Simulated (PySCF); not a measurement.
An unknown is described by computed data only.

Formula: C3H3ClF2.

| Quantity | Value |
| --- | --- |
| Dipole | 2.21 D [PBE0/pcSseg-1] |
| Rotational structure | rotational constants A, B, C: 5.552, 1.920, 1.741 GHz [GFN2-xTB] |
| 1H NMR | chemical shifts (computed TMS as zero) by class: 3.42 (1 H), 1.74 (1 H), 1.37 (1 H) ppm [GIAO PBE0/pcSseg-1] |
| 13C NMR | chemical shifts (computed TMS as zero) by class: 116.4 (1 C), 40.9 (1 C), 23.3 (1 C) ppm [GIAO PBE0/pcSseg-1] |
| NMR, other nuclei | isotropic shieldings of nuclei other than C and H, by class: 315 (1 F), 331 (1 F), 840 (1 Cl) ppm [GIAO PBE0/pcSseg-1] |

The electronic properties come from PySCF, for the isolated species, density fitting. Levels stand in brackets. Geometry: GFN2-xTB; no solvent, vibrations or thermal averaging. NMR values are class means; diastereotopic atoms form classes of their own.

Question: Give a SMILES that accounts for the data.

Answer: Numbering: `[F:1][C:2]1([F:3])[CH2:4][C@H:5]1[Cl:6]`. Its formula, C3H3ClF2, gives 1 degree of unsaturation: 1 ring and 0 π bonds in the structure found. 3 carbons fall into 3 classes; from least to most shielded: CF2 carbon [C2] (116.4 ppm), sp3 C–Cl carbon [C5] (40.9 ppm), three-membered-ring carbon [C4] (23.3 ppm). Hydrogen classes from least to most shielded: 1 H on an sp3 C–Cl carbon, C5 (3.42 ppm), 1 H on a three-membered-ring carbon, C4 (1.74 ppm), 1 H on a three-membered-ring carbon, C4 (1.37 ppm). The other shieldings belong to: 315 ppm, fluorine of a CF2 group [F3]; 331 ppm, fluorine of a CF2 group [F1]; 840 ppm, alkyl chlorine [Cl6]. The optimised geometry has point group C1 and is an asymmetric top. Structure: 1,1-difluoro-2-chlorocyclopropane (`FC1(F)C[C@H]1Cl`). The assignments are read from this structure; whether some other isomer fits the data as well wasn't checked. The mirror image fits equally.

The PBE0/pcSseg-1 NMR shielding run behind this (9 atoms in its input) took 9.9 s of wall time on one thread (processor not recorded).
